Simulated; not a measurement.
We consider 2H MoTe2, described by PBE0-D3(BJ) (plane waves, PAW).

The cell is the one relaxed with PBE-D3(BJ): a = b = 3.4966 Å, c = 13.7006 Å, α = β = 90.00°, γ = 120.00°.

Predict the interlayer binding energy.


- interlayer binding energy = 44.7 meV/Å²


Spin–orbit coupling is not included.

Computed values are for the static lattice.

The program is a quantum-chemistry and plane-wave code.
